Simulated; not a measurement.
Input:

Input:
```yaml
crystal:
  periodic: [false, false, false]
  atoms:
    - {symbol: B, position_ang: [0.01541981, 0.00221998, 0.01043894]}
    - {symbol: F, position_ang: [0.03190726, 1.30206851, 0.04175139]}
    - {symbol: F, position_ang: [1.13303738, -0.66235728, 0.00559845]}
    - {symbol: F, position_ang: [-1.11897834, -0.63304738, -0.01572578]}
basis:
  gaussian:
    orbitals: def2-TZVP
hamiltonian:
  xc: b3lyp
  dispersion: d3bj
relax: {f_tol: 0.002, max_steps: 150}
```

Problem. Predict the final energy.

Solution. -324.71619 Eh (B3LYP-D3(BJ)/def2-TZVP). The basis has 124 functions.
